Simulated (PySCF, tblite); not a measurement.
# C₇H₁₁N₃, a complex of two parts: infrared bands, NMR shifts and interaction energy, part 4 of 4

tblite 0.8.0 and PySCF 2.14.0. Atoms count from 0, parts from 1. Earlier steps stand in the parts before.

## 9. Interaction energy: minimum 2 of the search, PBE0-D3(BJ)/def2-SVP

What the job is given:

```
{"job": {"kind": "inter", "xc": "PBE0", "basis": "def2-SVP", "disp": "d3bj"}, "charge": 0, "multiplicity": 1, "parts": [{"atoms": "0-5", "charge": 0, "multiplicity": 1}, {"atoms": "6-20", "charge": 0, "multiplicity": 1}]}
C     -0.529299    -0.028536     0.039354
C      0.884445    -0.092433     0.284034
N      2.009110    -0.145047     0.478873
H     -0.789066    -0.704608    -0.774367
H     -1.067205    -0.320386     0.940673
H     -0.807561     0.988193    -0.234924
C      4.567878    -0.556449    -4.490570
N      3.829852     0.550555    -3.956594
C      3.171849     0.532384    -2.751243
C      2.618664     1.756979    -2.602645
N      2.959275     2.477065    -3.721582
C      2.576986     3.839298    -3.947183
C      3.713691     1.748901    -4.582749
H      4.998005    -0.248028    -5.442063
H      3.915478    -1.418993    -4.653045
H      5.371088    -0.850494    -3.809787
H      3.153385    -0.321049    -2.104335
H      2.032717     2.165962    -1.804698
H      2.949736     4.482872    -3.146175
H      1.488857     3.936448    -3.994897
H      3.005983     4.160638    -4.894124
```

Level: PBE0-D3(BJ)/def2-SVP interaction energy, counterpoise and uncorrected, gas phase.

What it wrote:

```text
part 1, own basis, geometry of the cluster
coarse grid: 5096 points
cycle   1  E = -132.4324942801  dE =  2.685e-01  |g| = 4.014e-01  |ddm| = 2.597e+00
cycle   2  E = -132.3001878886  dE =  1.323e-01  |g| = 8.714e-01  |ddm| = 1.026e+00
cycle   3  E = -132.4735356767  dE = -1.733e-01  |g| = 6.562e-02  |ddm| = 6.592e-01
cycle   4  E = -132.4745798079  dE = -1.044e-03  |g| = 2.067e-02  |ddm| = 8.126e-02
cycle   5  E = -132.4746812333  dE = -1.014e-04  |g| = 3.739e-03  |ddm| = 1.922e-02
cycle   6  E = -132.4746846961  dE = -3.463e-06  |g| = 6.117e-04  |ddm| = 4.264e-03
final grid: 49528 points
cycle   7  E = -132.4910618435  dE = -9.273e-06  |g| = 4.348e-03  |ddm| = 1.349e-02
cycle   8  E = -132.4910622150  dE = -3.715e-07  |g| = 4.237e-03  |ddm| = 7.363e-03
cycle   9  E = -132.4910666516  dE = -4.437e-06  |g| = 6.812e-04  |ddm| = 3.556e-03
cycle  10  E = -132.4910667520  dE = -1.003e-07  |g| = 1.601e-04  |ddm| = 5.666e-04
cycle  11  E = -132.4910667575  dE = -5.463e-09  |g| = 2.634e-05  |ddm| = 1.406e-04
cycle  12  E = -132.4910667576  dE = -1.816e-10  |g| = 3.107e-06  |ddm| = 2.977e-05
converged SCF energy = -132.4910667576

part 2, own basis, geometry of the cluster
coarse grid: 12520 points
cycle   1  E = -304.1532987705  dE =  1.195e+00  |g| = 3.109e-01  |ddm| = 4.132e+00
cycle   2  E = -304.1550279877  dE = -1.729e-03  |g| = 3.304e-01  |ddm| = 1.048e+00
cycle   3  E = -304.1811486704  dE = -2.612e-02  |g| = 6.156e-02  |ddm| = 5.138e-01
cycle   4  E = -304.1818714056  dE = -7.227e-04  |g| = 2.493e-02  |ddm| = 7.538e-02
cycle   5  E = -304.1820245253  dE = -1.531e-04  |g| = 2.584e-03  |ddm| = 3.027e-02
cycle   6  E = -304.1820258726  dE = -1.347e-06  |g| = 1.248e-03  |ddm| = 5.121e-03
final grid: 121000 points
cycle   7  E = -304.2194342761  dE = -3.042e-05  |g| = 6.585e-03  |ddm| = 2.286e-02
cycle   8  E = -304.2194340883  dE =  1.878e-07  |g| = 6.818e-03  |ddm| = 1.373e-02
cycle   9  E = -304.2194458705  dE = -1.178e-05  |g| = 1.156e-03  |ddm| = 7.192e-03
cycle  10  E = -304.2194461789  dE = -3.084e-07  |g| = 2.019e-04  |ddm| = 1.428e-03
cycle  11  E = -304.2194461850  dE = -6.104e-09  |g| = 1.253e-04  |ddm| = 2.591e-04
cycle  12  E = -304.2194461886  dE = -3.566e-09  |g| = 1.393e-05  |ddm| = 1.258e-04
cycle  13  E = -304.2194461886  dE = -5.082e-11  |g| = 4.759e-06  |ddm| = 2.284e-05
converged SCF energy = -304.2194461886

part 1, own basis, relaxed alone: E = -132.4910732806 (as before)

part 2, own basis, relaxed alone: E = -304.2194251984 (as before)

cluster
final grid: 170528 points
cycle   1  E = -436.7125889989  dE = -1.590e-03  |g| = 1.565e-02  |ddm| = 3.316e-01
cycle   2  E = -436.7125315658  dE =  5.743e-05  |g| = 2.266e-02  |ddm| = 5.489e-02
cycle   3  E = -436.7126605350  dE = -1.290e-04  |g| = 4.108e-03  |ddm| = 2.726e-02
cycle   4  E = -436.7126640135  dE = -3.478e-06  |g| = 1.378e-03  |ddm| = 5.303e-03
cycle   5  E = -436.7126644047  dE = -3.911e-07  |g| = 5.072e-04  |ddm| = 1.831e-03
cycle   6  E = -436.7126644603  dE = -5.563e-08  |g| = 1.809e-04  |ddm| = 7.293e-04
cycle   7  E = -436.7126644664  dE = -6.128e-09  |g| = 7.933e-05  |ddm| = 1.758e-04
cycle   8  E = -436.7126644678  dE = -1.387e-09  |g| = 9.886e-06  |ddm| = 7.195e-05
cycle   9  E = -436.7126644678  dE = -1.899e-11  |g| = 3.808e-06  |ddm| = 1.376e-05
converged SCF energy = -436.7126644678

part 1 in the basis of the cluster
final grid: 170528 points
cycle   1  E = -132.4919366083  dE = -8.704e-04  |g| = 4.559e-03  |ddm| = 2.269e-01
cycle   2  E = -132.4919456721  dE = -9.064e-06  |g| = 3.751e-03  |ddm| = 1.719e-02
cycle   3  E = -132.4919471927  dE = -1.521e-06  |g| = 2.905e-03  |ddm| = 4.897e-03
cycle   4  E = -132.4919489843  dE = -1.792e-06  |g| = 5.975e-04  |ddm| = 2.208e-03
cycle   5  E = -132.4919490754  dE = -9.118e-08  |g| = 3.416e-05  |ddm| = 6.690e-04
cycle   6  E = -132.4919490757  dE = -2.861e-10  |g| = 7.981e-06  |ddm| = 4.620e-05
converged SCF energy = -132.4919490757

part 2 in the basis of the cluster
final grid: 170528 points
cycle   1  E = -304.2196374911  dE = -1.906e-04  |g| = 1.223e-03  |ddm| = 1.062e-01
cycle   2  E = -304.2196387821  dE = -1.291e-06  |g| = 5.772e-04  |ddm| = 6.799e-03
cycle   3  E = -304.2196388508  dE = -6.877e-08  |g| = 3.552e-04  |ddm| = 1.365e-03
cycle   4  E = -304.2196388831  dE = -3.221e-08  |g| = 8.430e-05  |ddm| = 5.252e-04
cycle   5  E = -304.2196388848  dE = -1.725e-09  |g| = 1.169e-05  |ddm| = 9.820e-05
cycle   6  E = -304.2196388848  dE = -3.411e-11  |g| = 4.963e-06  |ddm| = 2.175e-05
converged SCF energy = -304.2196388848

Interaction energy (kcal/mol)
  counterpoise       -1.842
  uncorrected        -2.517
  dispersion part    -1.167
  deformation        -0.009
  binding            -1.851

Decomposition of the uncorrected value (kcal/mol)
  electrostatic      -0.855
  Pauli               0.550
  orbital            -1.045
  dispersion         -1.167

Charge of each part in the cluster: 0.002 -0.002
```

Run time: 2.4 min. Hardware: 1 thread of Intel Xeon at 2.50GHz, shared host; peak memory 0.67 GiB.

Counterpoise interaction energy: -1.84 kcal/mol.

## 10. Side by side: NMR shifts

Shifts (ppm) of some atoms, chosen among heavy atoms and hydrogens apart, with basis size and wall time:

```csv
run,C12,C1,H3,H5,N2,N7,N10,functions,time
PBE0/pcSseg-1,226.1,125.2,1.39,1.25,290.5,208.8,206.0,225,3.3 min
PBE0/pcSseg-1 in dimethylsulfoxide,220.6,132.3,1.79,1.65,273.2,213.8,214.1,225,5.1 min
```

## 11. Comparing the runs

Energies in kcal/mol, with wall time:

```csv
run,counterpoise,BSSE,electrostatic,Pauli,orbital,dispersion,time
PBE0-D3(BJ)/def2-SVP,-5.82,1.42,-12.86,16.53,-8.69,-2.23,2.9 min
CAM-B3LYP-D3(BJ)/def2-SVP,-4.76,1.80,-12.86,16.97,-8.41,-2.25,3.6 min
SCAN-D3(BJ)/6-31G*,-5.91,2.42,-11.55,14.32,-10.17,-0.93,4.2 min
"minimum 2 of the search, PBE0-D3(BJ)/def2-SVP",-1.84,0.67,-0.85,0.55,-1.05,-1.17,2.4 min
```

## 12. Summary of results

What follows sums up all 4 parts.

| quantity | value |
| --- | --- |
| binding energy (GFN2-xTB) | -6.39 kcal/mol |
| strongest single infrared mode (GFN2-xTB) | 2695 cm⁻¹ |
| 13C shifts against TMS (PBE0/pcSseg-1) | 226.1, 126.1, 125.2, 124.0, 39.5, 39.0, 3.5 ppm |
| 1H shifts against TMS (PBE0/pcSseg-1) | 8.55, 6.97, 6.93, 4.27, 4.27, 4.25, 3.80, 3.74, 3.67, 1.39, 1.25 ppm |
| 15N shifts against NH3 (PBE0/pcSseg-1) | 290.5, 208.8, 206.0 ppm |
| largest proton shift on binding | H4, +6.63 ppm |
| interaction energy, counterpoise (PBE0-D3(BJ)/def2-SVP) | -5.82 kcal/mol |
| superposition error | 1.42 kcal/mol |
| binding energy (with deformation) | -5.33 kcal/mol |
| ΔG of binding, 298 K, 1 atm (xTB thermal terms) | +5.4 kcal/mol |
| range of the shift of N2 | 273.2 to 290.5 ppm |
| range of the interaction energy over the runs of this table | -5.91 to -1.84 kcal/mol |

**Reading.** In the structure that the search hands on, at its xTB geometry, the leading contact, judged by the atoms' radii, is H4···C12 (inside the van der Waals sum, 2.01 Å). No mode is clearly imaginary at GFN2-xTB; the softest is at -6 cm⁻¹, numerical noise about zero. At PBE0/pcSseg-1: The largest span, 503 ppm, is at N2, where the paramagnetic term is -367 ppm. NICS(1)zz of -26 ppm above the planar ring from N7 marks a diatropic (aromatic) ring current. On binding (GIAO PBE0/pcSseg-1 NMR shielding, non-relativistic, gas phase), H4 moves most among the protons, 6.63 ppm downfield. With harmonic xTB thermal terms the free energy of binding in the gas phase is about +5.4 kcal/mol; soft modes make that rough. The geometry is that of tight binding, not a minimum at this level, so the binding values are rough. The interaction energy runs from -5.91 (SCAN-D3(BJ)/6-31G*) to -1.84 kcal/mol (minimum 2 of the search, PBE0-D3(BJ)/def2-SVP).
